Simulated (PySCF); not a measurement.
Gas-phase reaction: 4 NO + 2 CO + C₄H₆ (cyclic) = 4 HNCO + 2 HCO

Energies from PySCF, thermal terms from the rigid-rotor harmonic-oscillator model, ideal gas at 1 bar. The comparison is the NASA 1993 polynomial table, which mixes measured and estimated data. After a fit of one offset per element over all species, the range-separated, M06-2X, PBE0/def2-QZVP and CCSD(T)/def2-TZVPP enthalpies, where run, lie to one side of the table for HNCO (-25 kJ/mol): a fault of the table's entry, another state or a shared error of the levels is possible; this was not checked at source. † marks an energy on the PBE0/def2-TZVP geometry and frequencies; other levels use their own. MP2 freezes the core. 6-31G* has spherical d functions here. Open shells (unrestricted): NO (multiplicity 2, electronic degeneracy 4), HCO (multiplicity 2); the rest are closed-shell singlets. Spin-orbit splitting is ignored; it lowers the true energy and changes the entropy of NO. B3LYP is the form with VWN-RPA correlation. For this reaction the table lies outside the span of B3LYP, CCSD(T), M06-2X, MP2, PBE0, r2SCAN, ωB97M-V, ωB97X-V in their largest bases here; which side is off was not settled. MP2 isn't extrapolated to the basis-set limit; its ΔH°(298 K) is -730.5 kJ in def2-SVP and -780.7 kJ in def2-TZVPP. The harmonic model lacks anharmonicity and excited electronic states, which grow with temperature; levels with a mode under 35 cm⁻¹ are left out. The table's entry may be an old estimate for C₄H₆ (cyclic), HNCO, HCO (not checked at source).

| level | ΔH°(298 K), kJ | minus table | ΔG°(1600 K), kJ |
|---|---|---|---|
| table | -623.5 | - | -470.8 |
| B3LYP/6-31G* | -712.3 | -88.8 | -566.4 |
| BLYP/def2-TZVP† | -810.2 | -186.7 | -661.2 |
| HF/6-31G* | -475.4 | 148.1 | -327.0 |
| MP2/def2-SVP† | -730.5 | -107.0 | -581.5 |
| PBE/def2-SVP | -826.6 | -203.1 | -683.3 |
| PBE0/def2-QZVP† | -784.3 | -160.8 | -635.3 |
